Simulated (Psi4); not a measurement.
**C2HNS (SMILES N#CC=S): CCSD(T)/pcseg-1**

What is the vertical singlet–triplet gap of C2HNS at CCSD(T)/pcseg-1? 

Program for the calculation: Psi4 1.11.

2 further runs of the same task are left out: 2 set aside as unsound or not needed.

### Step 1. The structure to begin with

C2HNS: 5 atoms, total charge 0, spin state singlet. As SMILES, `N#CC=S`. Geometry: relaxed at GFN2-xTB.

Bond lengths: N1–C2 1.148 Å, C2–C3 1.402 Å, C3–S4 1.624 Å, C3–H5 1.087 Å. Angles: N1–C2–C3 178.8°, C2–C3–S4 122.3°, C2–C3–H5 116.6°, S4–C3–H5 121.2°.

### Step 2. A single-point energy at CCSD(T)/pcseg-1

Input file input.json:

```json
{
  "schema_name": "qcschema_input",
  "schema_version": 1,
  "molecule": {
    "schema_name": "qcschema_molecule",
    "schema_version": 2,
    "symbols": ["N", "C", "C", "S", "H"],
    "geometry": [-1.99056191, -0.17831456, 3.27661502, -0.83992657, -0.18445617, 1.43704223, 0.55930224, -0.13555005, -0.81127832, 0.732798, 2.36639064, -2.58087456, 1.53840714, -1.86808876, -1.32150438],
    "molecular_charge": 0,
    "molecular_multiplicity": 1
  },
  "driver": "energy",
  "model": {
    "method": "ccsd(t)",
    "basis": "pcseg-1"
  },
  "keywords": {
    "scf_type": "pk",
    "freeze_core": true
  }
}
```

The run is started by

```bash
$ psi4 --qcschema input.json -n 1 --memory 1600MB
```

stdout:

```text
[...]
  Running in c1 symmetry.
[...]
  Nuclear repulsion =  117.364669795645924
[...]
  Multiplicity = 1
[...]
  Nalpha       = 18
  Nbeta        = 18
[...]
    Number of basis functions: 65
[...]
   @RHF iter   1:  -528.10666965441624   -8.18952e-01   5.27383e-03 ADIIS/DIIS
[...]
   @RHF iter  14:  -528.17917225960582   -1.70530e-12   3.83859e-09 DIIS
[...]
    Orbital Energies [Eh]
    ---------------------
    Doubly Occupied:
       1A    -91.970519     2A    -15.604341     3A    -11.366494
       4A    -11.299819     5A     -8.989090     6A     -6.681563
       7A     -6.680333     8A     -6.677488     9A     -1.269174
      10A     -1.133210    11A     -0.918901    12A     -0.747023
      13A     -0.611318    14A     -0.592313    15A     -0.552839
      16A     -0.499972    17A     -0.430034    18A     -0.396878
[...]
  @RHF Final Energy:  -528.17917225960582
   => Energetics <=
    Nuclear Repulsion Energy =            117.3646697956459235
    One-Electron Energy =                -958.2450655515567632
    Two-Electron Energy =                 312.7012234963050332
    Total Energy =                       -528.1791722596058207
[...]
 Multipole Moments:
 ------------------------------------------------------------------------------------
     Multipole            Electronic (a.u.)      Nuclear  (a.u.)        Total (a.u.)
 ------------------------------------------------------------------------------------
 L = 1.  Multiply by 2.5417464519 to convert [e a0] to [Debye]
 Dipole X            :         -0.1707513            0.8213372            0.6505859
 Dipole Y            :          0.9563510           -1.3765401           -0.4201890
 Dipole Z            :         -0.3067838           -0.4784753           -0.7852591
 Magnitude           :                                                    1.1029292
[...]
      * MP2 total energy                      = -528.714948703006826
[...]
      * CCSD total energy                     = -528.733746729905874
[...]
      * CCSD(T) total energy                  = -528.758938778967376
[...]
```

The result, in JSON:

```text
{
 "driver": "energy",
 "model": {
  "method": "ccsd(t)",
  "basis": "pcseg-1"
 },
 "success": true,
 "return_result": -528.7589387789674,
 "properties": {
  "calcinfo_nbasis": 65,
  "calcinfo_nmo": 65,
  "calcinfo_nalpha": 18,
  "calcinfo_nbeta": 18,
  "calcinfo_natom": 5,
  "nuclear_repulsion_energy": 117.36466979564592,
  "return_energy": -528.7589387789674,
  "scf_one_electron_energy": -958.2450655515568,
  "scf_two_electron_energy": 312.70122349630503,
  "scf_dipole_moment": [0.6505858701517195, -0.42018902481208187, -0.785259146579873],
  "scf_total_energy": -528.1791722596058,
  "scf_iterations": 14,
  "mp2_same_spin_correlation_energy": -0.14177635526021098,
  "mp2_opposite_spin_correlation_energy": -0.39400008814117765,
  "mp2_singles_energy": -4.420859365609661e-28,
  "mp2_doubles_energy": -0.5357764434013886,
  "mp2_correlation_energy": -0.5357764434013886,
  "mp2_total_energy": -528.7149487030068,
  "ccsd_same_spin_correlation_energy": -0.121069684573684,
  "ccsd_opposite_spin_correlation_energy": -0.4335047857266611,
  "ccsd_singles_energy": 0.0,
  "ccsd_doubles_energy": -0.5545744703003451,
  "ccsd_correlation_energy": -0.554574470300345,
  "ccsd_total_energy": -528.7337467299059,
  "ccsd_iterations": 16,
  "ccsd_prt_pr_correlation_energy": -0.5797665193619337,
  "ccsd_prt_pr_total_energy": -528.7589387789674
 }
}
```

Wall time 15 s (1 thread of Intel Xeon Platinum 8488C (Sapphire Rapids), shared host); peak memory 0.31 GiB.

### Step 3. The triplet

Input file job.inp:

```
memory 1600 mb

molecule system {
  0 3
  N     -1.053360    -0.094360     1.733910
  C     -0.444470    -0.097610     0.760450
  C      0.295970    -0.071730    -0.429310
  S      0.387780     1.252240    -1.365740
  H      0.814090    -0.988550    -0.699310
}

set basis pcseg-1
set reference uhf
set scf_type pk
set freeze_core true

result = energy("ccsd(t)")
```

The run is started by

```bash
$ psi4 job.inp job.out -n 1
```

job.out:

```text
[...]
  Running in c1 symmetry.
[...]
  Nuclear repulsion =  117.364669668188697
[...]
  Multiplicity = 3
[...]
  Nalpha       = 19
  Nbeta        = 17
[...]
    Number of basis functions: 65
[...]
   @UHF iter   1:  -528.01037360547480   -7.22656e-01   6.59033e-03 ADIIS/DIIS
[...]
   @UHF iter  22:  -528.15600711528987   -2.84217e-12   8.15065e-09 DIIS
[...]
   @S^2 Observed:                2.116055777E+00
[...]
    Orbital Energies [Eh]
    ---------------------
    Alpha Occupied:
       1A    -92.000742     2A    -15.586331     3A    -11.313831
       4A    -11.275408     5A     -9.021759     6A     -6.728820
       7A     -6.711179     8A     -6.708960     9A     -1.266252
      10A     -1.165717    11A     -0.948520    12A     -0.742564
      13A     -0.630564    14A     -0.596545    15A     -0.592009
      16A     -0.506179    17A     -0.496909    18A     -0.489688
      19A     -0.349148
    Alpha Virtual:
      20A      0.138483    21A      0.154374    22A      0.221645
      23A      0.231211    24A      0.301665    25A      0.359777
[...]
  @UHF Final Energy:  -528.15600711528987
   => Energetics <=
    Nuclear Repulsion Energy =            117.3646696681886965
    One-Electron Energy =                -958.2312340029357074
    Two-Electron Energy =                 312.7105572194571437
    Total Energy =                       -528.1560071152898672
  UHF NO Occupations:
  HONO-2 :   17  A 1.9643451
  HONO-1 :   18  A 1.0000000
[...]
 Multipole Moments:
 ------------------------------------------------------------------------------------
     Multipole            Electronic (a.u.)      Nuclear  (a.u.)        Total (a.u.)
 ------------------------------------------------------------------------------------
 L = 1.  Multiply by 2.5417464519 to convert [e a0] to [Debye]
 Dipole X            :         -0.0311425            0.8213372            0.7901947
 Dipole Y            :          1.2931438           -1.3765401           -0.0833963
 Dipole Z            :         -0.7294499           -0.4784753           -1.2079252
 Magnitude           :                                                    1.4458375
[...]
      * MP2 total energy                      = -528.638322027910476
[...]
      * CCSD total energy                     = -528.675252596689120
[...]
      * CCSD(T) total energy                     = -528.695543505078490
[...]
```

Run time: 42 s. Hardware: 1 thread of Intel Xeon Platinum 8488C (Sapphire Rapids), shared host; peak memory 0.32 GiB.

### Step 4. Outcome

Level: CCSD(T)/pcseg-1, 8 core orbitals frozen.

| quantity | value |
| --- | --- |
| singlet: total energy | -528.75894 Eh |
| singlet: HOMO energy (Hartree–Fock orbitals) | -10.80 eV |
| singlet: LUMO energy (Hartree–Fock orbitals) | -0.54 eV |
| singlet: HOMO–LUMO gap (Hartree–Fock orbitals) | 10.26 eV |
| singlet: correlation energy (8 core orbitals frozen) | -579.8 mEh |
| singlet: (T) correction | -25.19 mEh |
| singlet: T1 diagnostic | 0.016 |
| triplet: total energy | -528.69554 Eh |
| triplet: HOMO energy (Hartree–Fock orbitals) (highest over α and β) | -9.50 eV |
| triplet: LUMO energy (Hartree–Fock orbitals) (lowest over α and β) | -0.76 eV |
| triplet: correlation energy (8 core orbitals frozen) | -539.5 mEh |
| triplet: (T) correction | -20.29 mEh |
| triplet: ⟨S²⟩ of the reference determinant | 2.116 |
| triplet: T1 diagnostic | 0.043 |
| vertical energy of the triplet above the singlet | 1.725 eV |

At this shape the triplet lies 1.73 eV (40 kcal/mol) above the singlet. The triples (singlet) make up 4.3 % of the correlation energy. ⟨S²⟩ (triplet) is 2.12 where a pure triplet has 2.00: the reference is spin-contaminated. The triples (triplet) make up 3.8 % of the correlation energy.
